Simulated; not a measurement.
Breaking the O1–O2 bond in H2O2 (SMILES OO) (multiplicity 1 held, fragments rigid). Energies count from the point at 1.450 Å.
Geometry at that point (charge 0, multiplicity 1):
```csv
atom,x (Å),y (Å),z (Å)
O,-0.6156,-0.0579,0.3832
O,0.6156,-0.0543,-0.3836
H,-1.1925,0.4490,-0.2061
H,1.1921,0.4484,0.2096
```

U- levels take the lowest unrestricted solution at each point, which mixes spins at long bonds. Active spaces are followed from a long bond inwards. Levels need not reach the same state.

Cores are frozen in the correlated methods.

Run with Gaussian orbitals. Values without a source in brackets are computed.

Give the energy at R = 4.641 Å at the level U-PBE/cc-pVTZ.

2.79 eV

Give the energy at R = 4.641 Å at the level FIC-MRCISD+Q on CASSCF(6,4)/cc-pVTZ.

2.17 eV

Predict the energy at R = 4.641 Å from U-CCSD/cc-pVTZ.

2.02 eV

Doubts at one or more of the structures used: a spin-contaminated determinant (U-PBE/cc-pVTZ, U-CCSD/cc-pVTZ); active orbitals that take no part (FIC-MRCISD+Q on CASSCF(6,4)/cc-pVTZ).
